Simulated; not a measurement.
`[CH3][MgH]`. The species carries charge 0 and has multiplicity 1.

Cartesian coordinates in Å:
```
C 0.623 -0.244 -0.392
Mg -1.051 0.411 0.661
H 0.936 -1.245 -0.079
H 1.482 0.419 -0.246
H 0.435 -0.290 -1.470
H -2.425 0.948 1.525
```

(1) What are the harmonic wavenumbers in cm⁻¹ at PBE0-D4/def2-TZVP (finite differences of forces, unscaled)? (Estimate.)

(2) Is this a minimum?

(3) Give the ideal-gas thermochemistry at 298.15 K and 1 bar (rigid rotor, harmonic oscillator; point group C3v, symmetry number 3).

(4) Rotational constants (cm⁻¹)?

Results:

(1) The calculation gave: 297, 297, 546, 569, 569, 1151, 1441, 1441, 1604, 3024, 3105, 3105.

(2) Yes, all 12 modes are real.

(3) Zero-point energy 102.6 kJ/mol; H(298) − E = 116.2 kJ/mol; entropy 250.8 J/(mol·K), of which translation 155.0, rotation 76.9, vibration 18.9; G(298) − E = 41.5 kJ/mol.

(4) 5.399, 0.3253, 0.3253.

Wall-clock times of runs on this molecule (6 atoms): PBE0-D4/def2-TZVP relaxation, 2.3 s; PBE0-D4/def2-TZVP vibrational analysis, 11 s. They ran on 4 threads of Arm Neoverse V1. The hosts were shared with other jobs. The program was a development build.
